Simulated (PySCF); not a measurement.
Donors bound to In(H)3. Isolated molecules, 0 K electronic values unless said otherwise. One relaxed conformer stands for each flexible species; it need not be the lowest. Strings in code marks are SMILES.

The numbers are results of B3LYP-D3(BJ)/def2-TZVP // PBE0-D4/def2-SVP in PySCF, not measurements. All candidates: neutral, multiplicity 1. B3LYP has the VWN-RPA correlation part, as in Gaussian. 

```yaml
HOMO: -10.12 eV
HOMO–LUMO gap: 10.03 eV
LUMO: -0.08 eV
```

Task: Name which member has these values.
(A) `C#N`
(B) [In(H)3(N(CH3)3)]
(C) [In(H)3(pyridine)]
(D) [In(H)3(H2S)]

Result: A, `C#N`. The others give [In(H)3(H2S)]: -7.44 eV, 6.46 eV, -0.98 eV; [In(H)3(pyridine)]: -6.90 eV, 4.86 eV, -2.04 eV; [In(H)3(N(CH3)3)]: -7.12 eV, 6.83 eV, -0.29 eV
